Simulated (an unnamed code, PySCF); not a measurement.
System: cyclobutene, C4H6, net charge 0, singlet state. 
Coordinates optimised at B3LYP-D3(BJ)/def2-TZVP (unnamed code):
```
C
H 1 1.0921
H 1 1.0921 2 108.70
C 1 1.5154 2 115.86 3 -132.52
C 4 1.3350 1 94.44 2 -115.44
H 5 1.0824 4 133.44 1 -180.00
H 4 1.0824 5 133.44 6 0.00
C 5 1.5154 6 132.12 4 -180.00
H 8 1.0921 5 115.86 6 -64.56
H 8 1.0921 9 108.70 5 -132.52
```
Charge 0, spin multiplicity 1.

Property: atomisation energy (electronic, to ground-state atoms), in kcal/mol. Correlated levels leave the core frozen unless marked. Open shells are spin-unrestricted. Spin-orbit coupling is left out. No relativistic terms. The coupled-cluster limit lacks core correlation, which all-electron functionals hold. CBS marks a two-point X^-3 extrapolation of the correlation energy; Hartree-Fock from the larger set. The bracket is a focal-point correction in the basis named.

| level | program | atomisation energy (kcal/mol) |
|---|---|---|
| PBE-D4/def2-TZVPD | unnamed code + dftd4 | 1027.2 |
| TPSSh-D4/def2-TZVPD | PySCF + dftd4 | ? |
| B2GP-PLYP-D3(BJ)/def2-TZVPD | unnamed code + dftd3 | 988.8 |
| SCS-MP2/STO-3G | unnamed code | 1029.6 |
| RI-MP2/CBS(cc-pVTZ,cc-pVQZ)+[CCSD(T)-MP2]/cc-pVTZ | unnamed code | ? |

Problem. Complete the blanks.

Solution. 
- TPSSh-D4/def2-TZVPD, atomisation energy (kcal/mol): 1007.5
- RI-MP2/CBS(cc-pVTZ,cc-pVQZ)+[CCSD(T)-MP2]/cc-pVTZ, atomisation energy (kcal/mol): 999.2
